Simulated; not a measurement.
Input for the program: R-B3LYP-D3(BJ)/def2-TZVP on SiH2 (SMILES [SiH2]), 2S+1 = 1, a spin state set in the input, which need not be the lowest.

Input:
```yaml
crystal:
  periodic: [false, false, false]
  atoms:
    - {symbol: Si, position_ang: [-0.00215068, 0.65639718, -0.00000000]}
    - {symbol: H, position_ang: [-1.11118188, -0.33188272, 0.00000000]}
    - {symbol: H, position_ang: [1.11333256, -0.32451445, 0.00000000]}
basis:
  gaussian:
    orbitals: def2-TZVP
hamiltonian:
  xc: b3lyp
  dispersion: d3bj
relax: {f_tol: 0.003, max_steps: 120}
```

Program output:

```
WARN dft: RAYON_NUM_THREADS=2 ignored (pool sized by the plan → 2); use --threads N
Functional definition: B3LYP
integrals: 0.01 GiB planned
349 factors; their error is unknown
mean field: 0.10 GiB planned
mean field evaluation 1: about -7908.2383 eV, gradient 1.1e1 eV
mean field evaluation 2: about -7908.6058 eV, gradient 4.3e0 eV
mean field evaluation 4: about -7908.6828 eV, gradient 8.7e-2 eV
mean field evaluation 8: about -7908.7080 eV, gradient 7.4e-4 eV
mean field -7908.70797189 eV, -290.6396572521 hartree, gradient 2.5e-5 eV, S^2 0.000000; 0 other end points of the search recorded, 0 dependent functions left out
the calculation of the forces begins
reference -7908.70815986 eV, -290.6396641599 hartree; 8, 8 occupied and 41, 41 virtual orbitals, 349 factors
relax step   1: F+E_penalty+E_count = -7908.75236576 eV  Δ(F+E_penalty+E_count) = +0.000e0 eV  max|allowed force component| = 1.161e0 eV/Å  Δτ_max = 0.0000 Å  (22 SCF iters, accepted)
these checks for a lower state are left out or cut short: starts, cluster_reference, orbital_swaps, neighbouring_geometries, increment
integrals: 0.01 GiB planned
349 factors; their error is unknown
mean field: 0.10 GiB planned
mean field evaluation 16: about -7908.7391 eV, gradient 1.1e-5 eV
mean field -7908.73911167 eV, -290.6408016178 hartree, gradient 1.0e-5 eV, S^2 0.000000; 0 other end points of the search recorded, 0 dependent functions left out
the calculation of the forces begins
reference -7908.73929820 eV, -290.6408084727 hartree; 8, 8 occupied and 41, 41 virtual orbitals, 349 factors
relax step   2: F+E_penalty+E_count = -7908.78366921 eV  Δ(F+E_penalty+E_count) = -3.130e-2 eV  max|allowed force component| = 2.356e-1 eV/Å  Δτ_max = 0.0679 Å  (23 SCF iters, accepted)
these checks for a lower state are left out or cut short: starts, cluster_reference, orbital_swaps, neighbouring_geometries, increment
integrals: 0.01 GiB planned
349 factors; their error is unknown
mean field: 0.10 GiB planned
mean field -7908.74762744 eV, -290.6411145668 hartree, gradient 6.9e-6 eV, S^2 0.000000; 0 other end points of the search recorded, 0 dependent functions left out
the calculation of the forces begins
reference -7908.74781496 eV, -290.6411214580 hartree; 8, 8 occupied and 41, 41 virtual orbitals, 349 factors
relax step   3: F+E_penalty+E_count = -7908.79214256 eV  Δ(F+E_penalty+E_count) = -8.473e-3 eV  max|allowed force component| = 3.244e-2 eV/Å  Δτ_max = 0.0424 Å  (23 SCF iters, accepted)
these checks for a lower state are left out or cut short: starts, cluster_reference, orbital_swaps, neighbouring_geometries, increment
integrals: 0.01 GiB planned
349 factors; their error is unknown
mean field: 0.10 GiB planned
mean field evaluation 32: about -7908.7478 eV, gradient 1.9e-4 eV
mean field -7908.74776797 eV, -290.6411197313 hartree, gradient 2.1e-5 eV, S^2 0.000000; 0 other end points of the search recorded, 0 dependent functions left out
the calculation of the forces begins
reference -7908.74795540 eV, -290.6411266191 hartree; 8, 8 occupied and 41, 41 virtual orbitals, 349 factors
relax step   4: F+E_penalty+E_count = -7908.79228686 eV  Δ(F+E_penalty+E_count) = -1.443e-4 eV  max|allowed force component| = 1.443e-3 eV/Å  Δτ_max = 0.0045 Å  (20 SCF iters, accepted)
integrals: 0.01 GiB planned
349 factors; their error is unknown
mean field: 0.10 GiB planned
mean field -7908.74776797 eV, -290.6411197313 hartree, gradient 2.1e-5 eV, S^2 0.000000; 1 other end points of the search recorded, 0 dependent functions left out
the calculation of the forces begins
reference -7908.74795540 eV, -290.6411266191 hartree; 8, 8 occupied and 41, 41 virtual orbitals, 349 factors
Total energy: -7908.79247429 eV, -290.6427626581 hartree
Atom 0 at    -0.002341     0.708552     0.000000 Å, force    -0.000006     0.001443    -0.000000 eV/Å
Atom 1 at    -1.089935    -0.357880    -0.000000 Å, force     0.001373    -0.000716     0.000000 eV/Å
Atom 2 at     1.092276    -0.350671    -0.000000 Å, force    -0.001367    -0.000726     0.000000 eV/Å
Dipole moment:     0.000049    -0.014716    -0.000000 e Å
```

The calculation finished and met its thresholds.

Cost: roughly 1.7 core-seconds.
